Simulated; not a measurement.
Cubic perovskite KNbO3 (cubic high-temperature phase) was calculated with BLYP (PAW).

Settings: plane-wave cutoff 520 eV, 8×8×8 k mesh, Fermi–Dirac smearing 0.01 eV, no spin polarisation, scalar-relativistic PAW data made under PBE.

Energies at three volumes about the minimum:

```json
[
 {"V (Å³/atom)": "13.128", "E − E_lowest (meV/atom)": "2.87"},
 {"V (Å³/atom)": "13.396", "E − E_lowest (meV/atom)": "0.00"},
 {"V (Å³/atom)": "13.664", "E − E_lowest (meV/atom)": "2.67"}
]
```

Task: Fit a parabola by hand: where is the minimum, what lattice constant follows, and what is the bulk modulus?

Result: Slopes: (0.00 − 2.87)/(13.396 − 13.128) = -10.709 and (2.67 − 0.00)/(13.664 − 13.396) = 9.963 meV/Å³. Curvature E″ = 2 × (9.963 − (-10.709))/(13.664 − 13.128) = 77.134 meV/Å⁶. From the middle of the first interval, the slope vanishes at V0 = 13.2620 − (-10.709)/77.134 = 13.401 Å³/atom. B = V0 E″ = 13.401 × 77.134 meV/Å³ × 0.1602 GPa per meV/Å³ = 166 GPa. With 5 atoms in the cube, a = (5 × 13.401)^(1/3) = 4.062 Å. The full Birch–Murnaghan fit to all volumes gives V0 = 13.396 Å³/atom and B0 = 165 GPa.

Note: the relaxation could not lower the start's symmetry, so the cell can be a saddle point above a distorted one.

The program is a quantum-chemistry and plane-wave code.
